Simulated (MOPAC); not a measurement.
# PM6-ORG run of C6H10 (SMILES CC1CC=CC1)

What is the vertical ionisation energy of C6H10 at PM6-ORG? 

Program for the calculation: MOPAC 23.2.5.

4 further runs of the same task are left out: 1 that didn't finish, 3 set aside as unsound or not needed.

## (1) The molecule

C6H10: 16 atoms, total charge 0, spin state singlet. SMILES: `CC1CC=CC1`. Geometry: optimised at PM6-ORG. This is one conformer, not always the lowest.

Bond lengths: C1–C2 1.530 Å, C2–C3 1.554 Å, C3–C4 1.503 Å, C4–C5 1.335 Å, C2–C6 1.554 Å, C5–C6 1.503 Å, C1–H7 1.095 Å, C1–H8 1.096 Å, C1–H9 1.095 Å, C2–H10 1.108 Å, C3–H11 1.100 Å, C3–H12 1.102 Å, C4–H13 1.078 Å, C5–H14 1.078 Å, C6–H15 1.102 Å, C6–H16 1.100 Å. Some angles: C1–C2–C3 112.1°, C1–C2–C6 112.1°, C3–C2–C6 105.5°, C2–C3–C4 104.9°, C3–C4–C5 112.3°, C4–C5–C6 112.3°, C2–C6–C5 104.9°, C1–C2–H10 108.1°, C3–C2–H10 109.5°, C6–C2–H10 109.5°.

## (2) The harmonic vibrations at PM6-ORG

job.mop reads:

```
PM6-ORG FORCE THERMO(200,600,200) AUX(PRECISION=6) T=10M THREADS=1
frequencies of C6H10

C     -0.461099 1    -0.694273 1     1.669432 1
C      0.276032 1     0.181804 1     0.653949 1
C      1.042612 1    -0.663587 1    -0.400939 1
C      0.543486 1    -0.170327 1    -1.729793 1
C     -0.395363 1     0.769283 1    -1.600345 1
C     -0.697339 1     1.078240 1    -0.161005 1
H      0.235481 1    -1.329313 1     2.226938 1
H     -1.192898 1    -1.354743 1     1.189935 1
H     -1.001401 1    -0.085335 1     2.401952 1
H      0.992425 1     0.821117 1     1.205892 1
H      2.131773 1    -0.538399 1    -0.310013 1
H      0.868034 1    -1.746436 1    -0.296225 1
H      0.937571 1    -0.573494 1    -2.648816 1
H     -0.916007 1     1.281719 1    -2.393313 1
H     -1.757534 1     0.881924 1     0.065973 1
H     -0.549345 1     2.145823 1     0.059505 1
```

Run with:

```
mopac job.mop
```

job.out:

```text
MOPAC v23.2.5
PM6-ORG CALCULATION RESULTS
[...]
           Empirical Formula: C6 H10  =    16 atoms
      MOLECULAR POINT GROUP   :   Cs
[...]
 DIPOLE           X         Y         Z       TOTAL
 POINT-CHG.    -0.186    -0.111    -0.185     0.285
 HYBRID        -0.102     0.002     0.003     0.102
 SUM           -0.288    -0.108    -0.182     0.357
          GRADIENT NORM =   0.05704
[...]
          ZERO POINT ENERGY      84.704 KCAL/MOL
[...]
 FREQUENCY            53.96         C  1 -- C  2         +11.8% (810.8%)      0.0%
[...]
 FREQUENCY           181.62         C  1 -- H  7         +30.5% (261.1%)      0.0%
[...]
 FREQUENCY          2886.17         C  3 -- H 11         +26.4% ( 51.7%)     97.6%
[...]
 FREQUENCY          2893.31         C  2 -- H 10         +30.9% ( 55.9%)    100.0%
[...]
 FREQUENCY          2954.17         C  5 -- H 14         +48.9% ( 70.8%)    100.0%
[...]
 FREQUENCY          2968.38         C  5 -- H 14         +47.8% ( 70.5%)     99.9%
[...]
   TEMP. (K)   PARTITION FUNCTION   H.O.F.    ENTHALPY  HEAT CAPACITY ENTROPY
                                   KCAL/MOL   CAL/MOLE    CAL/K/MOL  CAL/K/MOL
 298.00  VIB.     0.1695D+02                  2158.1209    17.7561    12.8662
         ROT.     0.1217D+06                   888.2803     2.9808    26.2503
         INT.     0.2063D+07                  3046.4012    20.7369    39.1164
         TRA.     0.7198D+27                  1480.4672     4.9680    39.1295
         TOT.                       -1.716    4526.8684    25.7049    78.2459
 200.00  VIB.     0.5560D+01                   843.0448     9.4794     7.6246
         ROT.     0.6694D+05                   596.1613     2.9808    25.0616
[...]
           FORCE CONSTANT IN CARTESIAN COORDINATES (Millidynes/A)
    ATOM   CHEMICAL       X               Y               Z
   NUMBER   SYMBOL  FORCE CONSTANT  FORCE CONSTANT  FORCE CONSTANT
      1       C        7.474211        7.595676        7.565346
      2       C        7.788451        6.900374        7.585361
      3       C        7.352184        7.363799        8.066009
      4       C        5.021199       13.056050        7.528407
      5       C        5.021085       11.802010        8.782562
      6       C        7.352281        8.439450        6.990261
      7       H        1.273166        1.158865        2.874206
      8       H        1.339105        1.244256        2.749388
      9       H        1.273386        3.624200        0.408651
     10       H        1.127963        1.700981        3.339443
[...]
 * JOB ENDED NORMALLY *
[...]
```

Wall time 0.28 s (1 thread of Arm Neoverse N1, shared host).

## (3) The doublet cation: a single-point energy at PM6-ORG

run.mop reads:

```
pm6-org 1scf disp doublet uhf charge=1 threads=1 aux(precision=6)
C6H10

C     -0.461099 1    -0.694273 1     1.669432 1
C      0.276032 1     0.181804 1     0.653949 1
C      1.042612 1    -0.663587 1    -0.400939 1
C      0.543486 1    -0.170327 1    -1.729793 1
C     -0.395363 1     0.769283 1    -1.600345 1
C     -0.697339 1     1.078240 1    -0.161005 1
H      0.235481 1    -1.329313 1     2.226938 1
H     -1.192898 1    -1.354743 1     1.189935 1
H     -1.001401 1    -0.085335 1     2.401952 1
H      0.992425 1     0.821117 1     1.205892 1
H      2.131773 1    -0.538399 1    -0.310013 1
H      0.868034 1    -1.746436 1    -0.296225 1
H      0.937571 1    -0.573494 1    -2.648816 1
H     -0.916007 1     1.281719 1    -2.393313 1
H     -1.757534 1     0.881924 1     0.065973 1
H     -0.549345 1     2.145823 1     0.059505 1
```

Run with:

```
mopac run.mop
```

run.out:

```text
MOPAC v23.2.5
PM6-ORG CALCULATION RESULTS
[...]
           Empirical Formula: C6 H10  =    16 atoms
      MOLECULAR POINT GROUP   :   Cs
[...]
     SCF FIELD WAS ACHIEVED
[...]
                              SUM =        209.73826 KCAL/MOL = FINAL HEAT OF FORMATION
          TOTAL ENERGY            =       -857.12304 EV
          ELECTRONIC ENERGY       =      -3990.82046 EV
          CORE-CORE REPULSION     =       3133.69742 EV
          COSMO AREA              =        131.95 SQUARE ANGSTROMS
          COSMO VOLUME            =        123.67 CUBIC ANGSTROMS
          IONIZATION POTENTIAL    =         16.507208 EV
          ALPHA SOMO LUMO (EV)    =        -16.507 -6.088
          BETA  SOMO LUMO (EV)    =        -16.969 -8.727
          NO. OF ALPHA ELECTRONS  =         17
          NO. OF BETA  ELECTRONS  =         16
          MOLECULAR WEIGHT        =         82.1450         POINT GROUP:  Cs
[...]
                             CARTESIAN COORDINATES
   1    C       -0.461099000    -0.694273000     1.669432000
   2    C        0.276032000     0.181804000     0.653949000
   3    C        1.042612000    -0.663587000    -0.400939000
   4    C        0.543486000    -0.170327000    -1.729793000
   5    C       -0.395363000     0.769283000    -1.600345000
   6    C       -0.697339000     1.078240000    -0.161005000
   7    H        0.235481000    -1.329313000     2.226938000
   8    H       -1.192898000    -1.354743000     1.189935000
   9    H       -1.001401000    -0.085335000     2.401952000
  10    H        0.992425000     0.821117000     1.205892000
  11    H        2.131773000    -0.538399000    -0.310013000
  12    H        0.868034000    -1.746436000    -0.296225000
  13    H        0.937571000    -0.573494000    -2.648816000
[...]
              NET ATOMIC CHARGES AND DIPOLE CONTRIBUTIONS
  ATOM NO.   TYPE          CHARGE      No. of ELECS.   s-Pop       p-Pop
    1          C          -0.173313        4.1733     0.98335     3.18997
    2          C           0.004054        3.9959     1.02565     2.97029
    3          C          -0.159760        4.1598     1.02615     3.13361
    4          C           0.190851        3.8091     1.10367     2.70548
    5          C           0.190847        3.8092     1.10368     2.70547
    6          C          -0.159705        4.1597     1.02616     3.13355
    7          H           0.084939        0.9151     0.91506
    8          H           0.066840        0.9332     0.93316
    9          H           0.084989        0.9150     0.91501
   10          H           0.088220        0.9118     0.91178
   11          H           0.136837        0.8632     0.86316
   12          H           0.141537        0.8585     0.85846
[...]
 DIPOLE           X         Y         Z       TOTAL
 POINT-CHG.     0.230     0.678    -3.253     3.330
 HYBRID        -0.013     0.053    -0.479     0.482
 SUM            0.217     0.730    -3.732     3.809
[...]
                    (S**2)  =    0.753504
[...]
 * JOB ENDED NORMALLY *
[...]
```

Wall time 0.06 s (1 thread of Arm Neoverse N1, shared host).

## (4) Summary of results

Level: PM6-ORG.

| quantity | value |
| --- | --- |
| run 2, PM6-ORG: heat of formation | -1.7 kcal/mol |
| run 2, PM6-ORG: lowest harmonic wavenumber | 54 cm⁻¹ |
| run 2, PM6-ORG: highest harmonic wavenumber | 2968 cm⁻¹ |
| run 2, PM6-ORG: zero-point energy | 354.4 kJ/mol |
| doublet cation: total energy | -31.49869 Eh |
| doublet cation: HOMO energy (over α and β) | -16.51 eV |
| doublet cation: LUMO energy (over α and β) | -8.73 eV |
| doublet cation: dispersion energy | -118.45 kJ/mol |
| doublet cation: heat of formation | 209.7 kcal/mol |
| doublet cation: ⟨S²⟩ | 0.754 |
| vertical ionisation energy (to the doublet cation) | 9.170 eV |

Removing an electron at fixed nuclei costs 9.17 eV (885 kJ/mol). All 42 modes (run 2, PM6-ORG) are real, so the shape is a minimum at this level.
